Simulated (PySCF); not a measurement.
```xyz
8

C     -0.9633    -0.0454     0.0287
C      0.4963     0.3066    -0.0566
O      0.9572     1.4158    -0.2313
O      1.2849    -0.8003     0.0895
H     -1.1794    -0.5149     0.9986
H     -1.5667     0.8584    -0.0938
H     -1.2185    -0.7782    -0.7496
H      2.2083    -0.4791     0.0213
```

Charge 0, multiplicity 1.

**Question.** Give the Mulliken and meta-Löwdin atomic charges from PBE-D3(BJ)/def2-TZVPD run with PySCF.

**Answer.** 
```csv
atom,Mulliken (e),meta-Löwdin (e)
C1,-0.53,-0.40
C2,0.43,0.50
O3,-0.43,-0.44
O4,-0.35,-0.45
H5,0.20,0.15
H6,0.19,0.14
H7,0.20,0.15
H8,0.29,0.35
```
